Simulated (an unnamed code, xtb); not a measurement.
Pulling on the O1–O2 bond in O2 (multiplicity 3 held). Energies count from the point at 1.204 Å.


Active spaces are followed from rest. Curves can end on different states.

Correlated levels freeze the cores.

Run with the unnamed code; xtb for the GFN methods. Values without a source in brackets are computed. The GFN methods have no spin term and hold the electronic entropy of 300 K.

Q: What energy at R = 4.817 Å does CASSCF(12,8)/cc-pVDZ give?

A: 87.1 kcal/mol

Q: What energy at R = 4.817 Å does GFN2-xTB give?

A: 229.6 kcal/mol

Q: Estimate the energy at R = 4.817 Å that FIC-MRCISD+Q on CASSCF(12,8)/cc-pVDZ returns for this input.

A: 103.3 kcal/mol
